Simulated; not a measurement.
Reaction: C2H6O (ethanol, SMILES CCO) + H+ → C2H7O+ (SMILES CC[OH2+])
Each species at its own B3LYP-D3(BJ)/def2-TZVP minimum, one conformer.

Quantity: proton affinity (0 K, harmonic B3LYP-D3(BJ) zero-point energies), positive where energy is released, in kcal/mol. Open shells are spin-unrestricted; no spin-orbit coupling. CBS(X,Y): correlation extrapolated as X^-3, Hartree-Fock from the larger set. A bracket is a step between two methods taken in the basis named. The functionals are non-relativistic, so their misses hold any scalar relativity. Double hybrids freeze cores in their MP2 part. '+ core + X2C': CCSD(T) terms for core correlation (cc-pwCVTZ) and scalar relativity (cc-pVTZ-DK).

CCSD(T)/CBS(cc-pVTZ,cc-pVQZ) + [CCSDT(Q) - CCSD(T)]/cc-pVDZ + core + X2C gives 184.6 kcal/mol.

Task: How far off this value is PBE/def2-TZVPD, in which direction, and which of these levels come nearer: r2SCAN/def2-TZVPD, B3LYP/def2-TZVPD, PBE0/def2-TZVPD, B2PLYP/def2-TZVPD, CCSD(T)/CBS(cc-pVTZ,cc-pVQZ) + core + X2C?

Result: PBE gives 183.4 kcal/mol, 1.2 kcal/mol below it. Differences of the others: r2SCAN/def2-TZVPD 0.5; B3LYP/def2-TZVPD -0.1; PBE0/def2-TZVPD 0.1; B2PLYP/def2-TZVPD -1.1; CCSD(T)/CBS(cc-pVTZ,cc-pVQZ) + core + X2C 0.0 kcal/mol. Nearer than PBE: r2SCAN/def2-TZVPD, B3LYP/def2-TZVPD, PBE0/def2-TZVPD, B2PLYP/def2-TZVPD, CCSD(T)/CBS(cc-pVTZ,cc-pVQZ) + core + X2C.
